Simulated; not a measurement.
Born–Oppenheimer molecular dynamics of CH4 + H2 (7 atoms, charge 0, multiplicity 1). It goes on from the last frame of an earlier run, with new velocities.

Method: RKS B3LYP/6-31G*.

- ensemble: NVE (velocity Verlet)
- time step: 1 fs
- steps asked: 266
- starting velocities drawn for: 400 K
- masses: H 3.016 u
- seed: 586102

Frames 5 fs apart, positions in Å, forces in eV/Å.

Velocities at 20.0 fs (Å/ps):

```
C -0.49 -6.08 4.93
H -2.78 -0.29 -6.12
H 5.05 0.06 -2.34
H -0.69 14.32 -3.87
H -2.22 8.99 4.94
H 5.17 -7.39 -3.04
H -2.56 8.52 -9.19
```

```xyz
7
Properties=species:S:1:pos:R:3:forces:R:3 time_fs=20.0 energy_less_start_eV=0.121 T=219
C -0.023 0.075 -1.190 -1.50 -2.58 -1.58
H -0.951 -0.159 -1.855 1.73 -0.01 0.98
H 0.856 -0.584 -1.391 -0.87 0.19 0.07
H -0.340 0.010 -0.173 -0.10 -0.11 0.93
H 0.244 1.042 -1.424 0.74 2.52 -0.41
H 0.102 -0.875 2.917 1.23 -0.17 -0.31
H -0.581 -0.779 3.091 -1.23 0.17 0.32
7
Properties=species:S:1:pos:R:3:forces:R:3 time_fs=25.0 energy_less_start_eV=0.045 T=333
C -0.035 0.036 -1.186 0.08 2.52 -0.90
H -0.900 -0.163 -1.847 0.45 -0.33 0.29
H 0.848 -0.577 -1.397 -0.37 -0.15 0.19
H -0.351 0.070 -0.148 0.05 -0.56 0.27
H 0.249 1.132 -1.407 -0.21 -1.47 0.14
H 0.140 -0.914 2.899 -1.24 0.30 0.25
H -0.607 -0.735 3.049 1.23 -0.30 -0.25
7
Properties=species:S:1:pos:R:3:forces:R:3 time_fs=30.0 energy_less_start_eV=0.098 T=253
C -0.045 0.039 -1.194 1.41 3.15 2.36
H -0.828 -0.196 -1.827 -1.88 -0.66 -1.26
H 0.812 -0.583 -1.388 0.37 -0.38 0.19
H -0.357 0.087 -0.105 0.30 -0.70 -1.18
H 0.244 1.134 -1.384 -0.21 -1.42 -0.11
H 0.114 -0.936 2.893 0.62 -0.21 -0.09
H -0.568 -0.707 2.994 -0.62 0.21 0.10
7
Properties=species:S:1:pos:R:3:forces:R:3 time_fs=35.0 energy_less_start_eV=0.060 T=310
C -0.036 0.091 -1.169 -1.23 -3.47 -0.83
H -0.861 -0.265 -1.871 0.73 0.67 1.01
H 0.797 -0.611 -1.363 -0.08 0.41 0.32
H -0.344 0.051 -0.135 -0.24 -0.33 0.37
H 0.232 1.056 -1.375 0.83 2.72 -0.88
H 0.117 -0.971 2.884 -0.01 0.01 0.00
H -0.558 -0.667 2.942 0.01 -0.01 0.00
7
Properties=species:S:1:pos:R:3:forces:R:3 time_fs=40.0 energy_less_start_eV=-0.003 T=404
C -0.043 0.095 -1.158 -0.28 -0.79 -1.94
H -0.858 -0.291 -1.855 0.72 0.80 0.87
H 0.781 -0.613 -1.315 0.21 0.30 0.02
H -0.349 -0.010 -0.141 -0.42 0.20 0.87
H 0.266 1.125 -1.419 -0.23 -0.50 0.17
H 0.124 -1.004 2.873 -0.92 0.51 0.03
H -0.552 -0.628 2.893 0.92 -0.51 -0.02
7
Properties=species:S:1:pos:R:3:forces:R:3 time_fs=45.0 energy_less_start_eV=0.182 T=127
C -0.055 0.080 -1.174 1.75 2.12 2.05
H -0.816 -0.264 -1.786 -1.69 -0.47 -1.47
H 0.783 -0.594 -1.265 0.59 -0.17 -0.32
H -0.381 -0.055 -0.097 0.22 0.75 -1.06
H 0.288 1.177 -1.456 -0.86 -2.23 0.79
H 0.084 -1.013 2.865 1.20 -0.82 0.05
H -0.499 -0.613 2.841 -1.20 0.82 -0.05
7
Properties=species:S:1:pos:R:3:forces:R:3 time_fs=50.0 energy_less_start_eV=-0.011 T=415
C -0.041 0.095 -1.161 -0.57 -1.91 0.66
H -0.869 -0.258 -1.801 0.42 0.10 -0.05
H 0.823 -0.583 -1.239 -0.17 0.12 -0.33
H -0.400 -0.044 -0.119 0.21 0.71 -0.40
H 0.252 1.082 -1.438 0.11 0.97 0.11
H 0.096 -1.058 2.858 -0.86 0.71 -0.10
H -0.498 -0.563 2.788 0.85 -0.71 0.11
7
Properties=species:S:1:pos:R:3:forces:R:3 time_fs=55.0 energy_less_start_eV=0.056 T=316
C -0.034 0.078 -1.136 -1.14 -2.06 -2.17
H -0.901 -0.249 -1.828 1.51 0.23 0.86
H 0.853 -0.564 -1.238 -0.37 -0.02 -0.12
H -0.408 0.019 -0.159 -0.44 0.09 1.69
H 0.221 1.055 -1.411 0.44 1.77 -0.26
H 0.065 -1.065 2.847 0.08 -0.08 0.02
H -0.455 -0.550 2.741 -0.08 0.08 -0.01
7
Properties=species:S:1:pos:R:3:forces:R:3 time_fs=60.0 energy_less_start_eV=0.063 T=304
C -0.048 0.029 -1.143 0.60 3.41 0.91
H -0.835 -0.229 -1.804 -0.73 -0.69 -0.77
H 0.859 -0.550 -1.247 0.05 -0.43 0.06
H -0.437 0.091 -0.102 0.38 -0.46 -0.53
H 0.219 1.139 -1.399 -0.30 -1.82 0.32
H 0.038 -1.081 2.838 0.33 -0.41 0.11
H -0.415 -0.530 2.691 -0.33 0.41 -0.10
7
Properties=species:S:1:pos:R:3:forces:R:3 time_fs=65.0 energy_less_start_eV=0.047 T=328
C -0.051 0.037 -1.137 0.51 2.06 1.40
H -0.811 -0.257 -1.827 -0.67 -0.47 -0.38
H 0.862 -0.564 -1.251 -0.35 0.01 0.31
H -0.443 0.127 -0.072 0.48 -0.78 -1.22
H 0.200 1.108 -1.367 0.02 -0.82 -0.13
H 0.030 -1.115 2.833 -0.69 1.01 -0.31
H -0.395 -0.490 2.638 0.69 -1.01 0.32
7
Properties=species:S:1:pos:R:3:forces:R:3 time_fs=70.0 energy_less_start_eV=0.155 T=169
C -0.047 0.077 -1.109 -1.06 -3.40 -1.97
H -0.833 -0.316 -1.873 1.06 0.69 1.47
H 0.840 -0.578 -1.232 -0.35 0.35 0.37
H -0.418 0.104 -0.117 -0.51 -0.49 1.12
H 0.188 1.039 -1.351 0.85 2.85 -1.00
H -0.014 -1.097 2.813 0.62 -1.13 0.41
H -0.338 -0.503 2.601 -0.62 1.13 -0.40
7
Properties=species:S:1:pos:R:3:forces:R:3 time_fs=75.0 energy_less_start_eV=-0.048 T=472
C -0.059 0.071 -1.113 0.10 1.05 -0.73
H -0.788 -0.330 -1.821 -0.25 0.22 0.11
H 0.799 -0.571 -1.186 0.76 -0.27 0.03
H -0.424 0.044 -0.097 -0.31 0.03 0.33
H 0.226 1.126 -1.395 -0.30 -1.03 0.25
H -0.033 -1.130 2.812 -0.29 0.70 -0.27
H -0.307 -0.466 2.546 0.29 -0.70 0.29
```

Of the whole run (266 fs, mean temperature of the second half 293 K): The conserved energy stayed within 0.81 meV per atom of its start (net change -0.1 meV per atom), so the integration is sound. A run of 0.27 ps of so small a system gives no equilibrium averages.

Time of the run: 2.5 min on 1 thread of Intel(R) Xeon(R) Platinum 8375C CPU @ 2.90GHz (Ice Lake) (shared host), peak memory 0.093 GiB.
